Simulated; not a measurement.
Calculated with an electronic-structure code (gas phase, PBE0-D4/def2-TZVP geometries, no zero-point term in ΔE). CBS: MP2 limit from def2 TZ/QZ plus the TZ coupled-cluster correction, frozen cores. Functionals use def2-TZVPP. B3LYP here is the variant with VWN-RPA as its local correlation; programs differ in this. HSE06 is defined as in plane-wave codes. Each species was taken in one conformer, which may not be the lowest.

Consider the isomerisation: `C#CS(C)=O` → `C=CC(O)=S`.

```json
{"level": "LDA (SPW92)", "ΔE (kJ/mol)": "-252.8", "difference from CCSD(T)/CBS": "-21.3"}
{"level": "B3LYP-D4", "ΔE (kJ/mol)": "-242.3", "difference from CCSD(T)/CBS": "-10.8"}
{"level": "CAM-B3LYP-D4", "ΔE (kJ/mol)": "-243.6", "difference from CCSD(T)/CBS": "-12.1"}
{"level": "ωB97M-V", "ΔE (kJ/mol)": "-241.9", "difference from CCSD(T)/CBS": "-10.4"}
{"level": "B2PLYP", "ΔE (kJ/mol)": "-235.4", "difference from CCSD(T)/CBS": "-3.9"}
{"level": "PBE-QIDH", "ΔE (kJ/mol)": "-241.9", "difference from CCSD(T)/CBS": "-10.4"}
{"level": "revPBE", "ΔE (kJ/mol)": "-232.6", "difference from CCSD(T)/CBS": "-1.1"}
{"level": "BLYP", "ΔE (kJ/mol)": "-233.5", "difference from CCSD(T)/CBS": "-2.0"}
{"level": "PBE0", "ΔE (kJ/mol)": "-246.5", "difference from CCSD(T)/CBS": "-15.0"}
{"level": "HSE06", "ΔE (kJ/mol)": "-246.8", "difference from CCSD(T)/CBS": "-15.3"}
{"level": "BHLYP", "ΔE (kJ/mol)": "-250.6", "difference from CCSD(T)/CBS": "-19.1"}
{"level": "CAM-B3LYP", "ΔE (kJ/mol)": "-243.4", "difference from CCSD(T)/CBS": "-11.9"}
{"level": "MP2/def2-SVP", "ΔE (kJ/mol)": "-331.4", "difference from CCSD(T)/CBS": "-99.9"}
{"level": "CCSD/def2-SVP", "ΔE (kJ/mol)": "-342.7", "difference from CCSD(T)/CBS": "-111.2"}
{"level": "CCSD/def2-TZVPP", "ΔE (kJ/mol)": "-244.1", "difference from CCSD(T)/CBS": "-12.6"}
{"level": "CCSD/CBS(def2)", "ΔE (kJ/mol)": "-231.8", "difference from CCSD(T)/CBS": "-0.3"}
{"level": "CCSD(T)/CBS", "ΔE (kJ/mol)": "-231.5", "difference from CCSD(T)/CBS": "0"}
```

Largest T1 diagnostic among the species: 0.018.

At CCSD(T), def2-SVP lies −111.2 kJ/mol from the extrapolated value and def2-TZVPP −12.3 kJ/mol. Leaving LDA and LC-ωPBE aside and taking each functional with its dispersion term where it has one, the values, not all of them listed here, spread over 16.3 kJ/mol, from BHLYP-D4 to BLYP-D4. LDA lies −15.3 kJ/mol from PBE without D4.

CCSD(T)/CBS has its own doubt, a few kJ/mol and more with outer-core shells, so smaller differences from it don't rank the levels.

Wall times of runs on species here (9 atoms): BLYP-D4/def2-TZVPP single point (2 runs), 2.8 to 2.9 s each; BHLYP-D4/def2-TZVPP single point (2 runs), 2.9 to 4.2 s each; CAM-B3LYP-D4/def2-TZVPP single point (2 runs), 3.6 to 4.5 s each; B97M-V/def2-TZVPP single point (2 runs), 6.5 to 13 s each; PBE0-D4/def2-TZVP relaxation (2 runs), 32 to 36 s each; PBE0-D4/def2-TZVP vibrational analysis (2 runs), 2.1 to 3.2 min each. They ran on 2 threads of Arm Neoverse V2 (where recorded). Some hosts were shared, so the times are rough. The program was a development build.
